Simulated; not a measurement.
Two isomers of C3H5ClO: A = `C/C(O)=C/Cl`, B = `C=C(O)CCl`.

Computed with an electronic-structure code on PBE0-D4/def2-TZVP structures; ΔE is electronic, products minus reactants. CCSD(T)/CBS adds triple-zeta CCSD(T) − MP2 to the extrapolated MP2 energy (def2 sets, frozen cores). Functionals use def2-TZVPP. B3LYP here is the variant with VWN-RPA as its local correlation; programs differ in this. One conformer a species, not always the lowest.

A:

Z-matrix (Å, degrees):
```
C
C 1 1.484
H 1 1.089 2 111.1
H 1 1.093 2 110.0 3 -120.8
H 1 1.093 2 110.0 3 120.8
O 2 1.346 1 113.1 3 180.0
C 2 1.334 1 123.2 3 -0.0
H 6 0.968 2 108.2 1 180.0
Cl 7 1.729 2 120.7 1 -180.0
H 7 1.078 2 123.8 1 0.0
```

B:

```xyz
10

C     0.365    1.254   -0.447
C     0.139   -0.046   -0.275
O     0.647   -1.035   -1.043
C    -0.750   -0.579    0.789
Cl    0.167   -1.499    2.020
H    -0.073    1.978    0.224
H     0.994    1.625   -1.249
H     1.251   -0.659   -1.691
H    -1.260    0.231    1.303
H    -1.479   -1.271    0.368
```

Problem. Which is lower in electronic energy at CCSD(T)/CBS, and by how much? (Estimate.)

Solution. The calculation gave: A, by 4.8 kcal/mol.

Problem. Give E(B) − E(A) in kcal/mol with B3LYP-D4, CCSD(T)/def2-TZVPP, r2SCAN-D4, CCSD/def2-TZVPP, BLYP-D4, ωB97M-V, PBE0-D4. (Estimate.)

Solution. The calculation gave: B3LYP-D4 5.0, CCSD(T)/def2-TZVPP 4.7, r2SCAN-D4 6.0, CCSD/def2-TZVPP 4.3, BLYP-D4 5.0, ωB97M-V 5.1, PBE0-D4 6.0. None reverses the order clearly.

Problem. Does the order hold for the free energy at 298.15 K (harmonic terms from PBE0-D4)? (Estimate.)

Solution. Computed: Yes: G(B) − G(A) = +4.8 kcal/mol, for one conformer each.

Largest T1 diagnostic: 0.012.

Leaving LDA and LC-ωPBE aside and taking each functional with its dispersion term where it has one, the values, not all of them listed here, spread over 1.7 kcal/mol, from BHLYP-D4 to PBE-D4. LDA lies +1.6 kcal/mol from PBE without D4. In def2-TZVPP, CCSD(T) changes the Hartree–Fock value by +1.5 kcal/mol (the triples alone add +0.3 kcal/mol) and MP2 changes it by +2.1 kcal/mol.

Wall-clock times of runs on species here (10 atoms): BLYP-D4/def2-TZVPP single point (2 runs), 1.1 to 1.8 s each; BHLYP-D4/def2-TZVPP single point (2 runs), 1.7 to 2 s each; PBE0-D4/def2-TZVPP single point (2 runs), 1.9 to 2.6 s each; B97M-V/def2-TZVPP single point (2 runs), 4.4 to 4.8 s each; PBE0-D4/def2-TZVP relaxation (2 runs), 14 to 22 s each; PBE0-D4/def2-TZVP vibrational analysis (2 runs), 89 s to 2.6 min each. They ran on 4 threads of Intel Xeon 6975P-C or virtual AMD Turin. The hosts were shared, and the program was a development build.
